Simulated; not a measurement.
Input file:

```yaml
crystal:
  periodic: [false, false, false]
  atoms:
    - {symbol: B, position_ang: [0.000000, 0.000000, 0.081476]}
    - {symbol: B, position_ang: [0.000000, 0.000000, -1.438951]}
    - {symbol: H, position_ang: [0.000000, 0.000000, 1.357476]}
basis:
  gaussian: {orbitals: 6-31G}
magnetization: {spin_polarized: false, initial_magnetization: 3}
correlation: {method: sc_nevpt2, electrons: all, active_space: {window: {electrons: 40, orbitals: 30}}}
scf: {lower_state_search: off}
```

```sh
$ dft run in.yaml --threads 1 --pin off --events-out ev --progress --plain --max-ram 2393MiB
```

(1) One thing in this input was set wrong on purpose, beside settings that are merely unusual. What is the gravest fault, and what does the program do?

Results:

(1) Impossible active window. How the run ends: stopped by an error.
```
these checks for a lower state are left out or cut short: stability, starts, cluster_reference, orbital_swaps, neighbouring_geometries, increment
284 factors; integrals over basis functions are off by at most 2.5e-4 eV
mean field evaluation 1: about -1352.8338 eV, gradient 9.6e0 eV
mean field evaluation 2: about -1352.8404 eV, gradient 9.6e0 eV
mean field evaluation 4: about -1354.3452 eV, gradient 1.4e0 eV
mean field evaluation 8: about -1354.3774 eV, gradient 9.2e-2 eV
mean field -1354.37751170 eV, -49.7724555248 hartree, gradient 2.5e-6 eV, S^2 3.750000; 0 other end points of the search recorded, 0 dependent functions left out
reference -1354.37751170 eV, -49.7724555248 hartree; 7, 4 occupied and 13, 16 virtual orbitals, 284 factors
Error: 40 electrons in 30 orbitals form no window around the highest filled level of the reference
```

The calculation behind this (3 atoms in its input) lasted 0.22 s of wall time on one thread of Intel Xeon at 2.5 GHz. The host was shared, and the program was a development build.
